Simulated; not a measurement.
Species: Sc, charge 0, doublet.

Total energies in hartree. Radicals and triplets start from unrestricted determinants; spin-orbit coupling is neglected. The -DK rows use spin-free X2C, correlate 3s3p of the metal (1s2s2p frozen) and give its partners the cc-pVXZ-DK valence sets. The determinant of Sc ([Sc], doublet) is a saddle point of the SCF energy; a lower one exists, which strains HF and MP2. Open-shell metal atoms are single determinants of the lowest configuration found, not pure terms.

| species | HF/cc-pwCVTZ-DK | CCSD(T)/cc-pwCVTZ-DK | HF/cc-pwCVQZ-DK | CCSD(T)/cc-pwCVQZ-DK | CCSDT(Q)/cc-pwCVQZ-DK |
|---|---|---|---|---|---|
| 1: Sc (doublet) | -763.28739 | -763.66269 | -763.28822 | -763.67607 | -763.67745 |
| 2: Sc+ (triplet) | -763.08938 | -763.42272 | -763.09023 | -763.43589 | -763.43651 |

Task: Work out the first ionisation energy (Sc+ (triplet) against Sc (doublet)) in eV: take Hartree-Fock from cc-pwCVQZ-DK, extrapolate the CCSD(T) correlation energy as X^-3 (X = 3, 4), and add CCSDT(Q) - CCSD(T) in cc-pwCVQZ-DK. 1 hartree = 27.211 eV.

Result: 
Species 1: correlation (64·(-0.38785) - 27·(-0.37530))/37 = -0.39701; step -0.00138; E1 = -763.28822 + (-0.39701) + (-0.00138) = -763.68661
Species 2: correlation (64·(-0.34566) - 27·(-0.33334))/37 = -0.35465; step -0.00062; E2 = -763.09023 + (-0.35465) + (-0.00062) = -763.44550
-1·E1 +1·E2 = 0.24111 hartree = 6.56 eV. Measured: 6.56 eV (NIST values in pymatgen's periodic table), between the lowest fine-structure levels. The composite differs from it by -0.00 eV; spin-orbit terms and the partners' cores are not in it.
